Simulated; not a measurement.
A run for the program: R-B3LYP-D3(BJ)/def2-TZVP on Li2.

Input:
```yaml
crystal:
  periodic: [false, false, false]
  atoms:
    - {symbol: Li, position_ang: [0.00000000, 0.00000000, 0.00000000]}
    - {symbol: Li, position_ang: [0.00000000, 0.00000000, 2.43200000]}
basis:
  gaussian:
    orbitals: def2-TZVP
hamiltonian:
  xc: b3lyp
  dispersion: d3bj
relax: {f_tol: 0.003, max_steps: 120}
```

It printed:

```
WARN dft: RAYON_NUM_THREADS=2 ignored (pool sized by the plan → 2); use --threads N
Functional definition: B3LYP
integrals: 0.01 GiB planned
328 factors; integrals over basis functions are off by at most 3.6e-4 eV
mean field: 0.06 GiB planned
mean field evaluation 1: about -408.4860 eV, gradient 4.3e0 eV
mean field evaluation 2: about -408.5739 eV, gradient 1.6e0 eV
mean field evaluation 4: about -408.5857 eV, gradient 4.3e-2 eV
mean field evaluation 8: about -408.5840 eV, gradient 4.0e-5 eV
mean field -408.58396808 eV, -15.0151838786 hartree, gradient 1.7e-5 eV, S^2 0.000000; 0 other end points of the search recorded, 0 dependent functions left out
the calculation of the forces begins
reference -408.58413885 eV, -15.0151901546 hartree; 3, 3 occupied and 25, 25 virtual orbitals, 328 factors
relax step   1: F+E_penalty+E_count = -408.61931758 eV  Δ(F+E_penalty+E_count) = +0.000e0 eV  max|allowed force component| = 5.588e-1 eV/Å  Δτ_max = 0.0000 Å  (20 SCF iters, accepted)
these checks for a lower state are left out or cut short: starts, cluster_reference, orbital_swaps, neighbouring_geometries, increment
integrals: 0.01 GiB planned
328 factors; integrals over basis functions are off by at most 2.6e-4 eV
mean field: 0.06 GiB planned
mean field evaluation 16: about -408.6527 eV, gradient 1.3e-5 eV
mean field -408.65272395 eV, -15.0177106105 hartree, gradient 5.6e-5 eV, S^2 0.000000; 0 other end points of the search recorded, 0 dependent functions left out
the calculation of the forces begins
reference -408.65289597 eV, -15.0177169319 hartree; 3, 3 occupied and 25, 25 virtual orbitals, 328 factors
relax step   2: F+E_penalty+E_count = -408.68823843 eV  Δ(F+E_penalty+E_count) = -6.892e-2 eV  max|allowed force component| = 1.049e-1 eV/Å  Δτ_max = 0.1096 Å  (19 SCF iters, accepted)
these checks for a lower state are left out or cut short: starts, cluster_reference, orbital_swaps, neighbouring_geometries, increment
integrals: 0.01 GiB planned
328 factors; integrals over basis functions are off by at most 2.2e-4 eV
mean field: 0.06 GiB planned
mean field -408.65578261 eV, -15.0178230143 hartree, gradient 7.4e-6 eV, S^2 0.000000; 0 other end points of the search recorded, 0 dependent functions left out
the calculation of the forces begins
reference -408.65595487 eV, -15.0178293443 hartree; 3, 3 occupied and 25, 25 virtual orbitals, 328 factors
relax step   3: F+E_penalty+E_count = -408.69156122 eV  Δ(F+E_penalty+E_count) = -3.323e-3 eV  max|allowed force component| = 2.793e-2 eV/Å  Δτ_max = 0.0253 Å  (19 SCF iters, accepted)
these checks for a lower state are left out or cut short: starts, cluster_reference, orbital_swaps, neighbouring_geometries, increment
integrals: 0.01 GiB planned
328 factors; integrals over basis functions are off by at most 2.0e-4 eV
mean field: 0.06 GiB planned
mean field evaluation 32: about -408.6559 eV, gradient 1.3e-5 eV
mean field -408.65585880 eV, -15.0178258140 hartree, gradient 1.3e-5 eV, S^2 0.000000; 0 other end points of the search recorded, 0 dependent functions left out
the calculation of the forces begins
reference -408.65603116 eV, -15.0178321480 hartree; 3, 3 occupied and 25, 25 virtual orbitals, 328 factors
relax step   4: F+E_penalty+E_count = -408.69182997 eV  Δ(F+E_penalty+E_count) = -2.687e-4 eV  max|allowed force component| = 5.347e-3 eV/Å  Δτ_max = 0.0121 Å  (19 SCF iters, accepted)
these checks for a lower state are left out or cut short: starts, cluster_reference, orbital_swaps, neighbouring_geometries, increment
integrals: 0.01 GiB planned
328 factors; integrals over basis functions are off by at most 2.0e-4 eV
mean field: 0.06 GiB planned
mean field -408.65590405 eV, -15.0178274770 hartree, gradient 3.4e-5 eV, S^2 0.000000; 0 other end points of the search recorded, 0 dependent functions left out
the calculation of the forces begins
reference -408.65607639 eV, -15.0178338104 hartree; 3, 3 occupied and 25, 25 virtual orbitals, 328 factors
relax step   5: F+E_penalty+E_count = -408.69184069 eV  Δ(F+E_penalty+E_count) = -1.072e-5 eV  max|allowed force component| = 1.559e-4 eV/Å  Δτ_max = 0.0019 Å  (15 SCF iters, accepted)
integrals: 0.01 GiB planned
328 factors; integrals over basis functions are off by at most 2.0e-4 eV
mean field: 0.06 GiB planned
mean field -408.65590405 eV, -15.0178274770 hartree, gradient 3.4e-5 eV, S^2 0.000000; 1 other end points of the search recorded, 0 dependent functions left out
the calculation of the forces begins
reference -408.65607639 eV, -15.0178338104 hartree; 3, 3 occupied and 25, 25 virtual orbitals, 328 factors
Total energy: -408.69201303 eV, -15.0191544574 hartree
Atom 0 at    -0.000000     0.000000    -0.145045 Å, force     0.000000    -0.000000     0.000156 eV/Å
Atom 1 at     0.000000    -0.000000     2.577045 Å, force    -0.000000     0.000000    -0.000156 eV/Å
Dipole moment:     0.000000     0.000000    -0.000000 e Å
```

Self-consistency was reached.

Cost: very roughly 3 core-seconds.
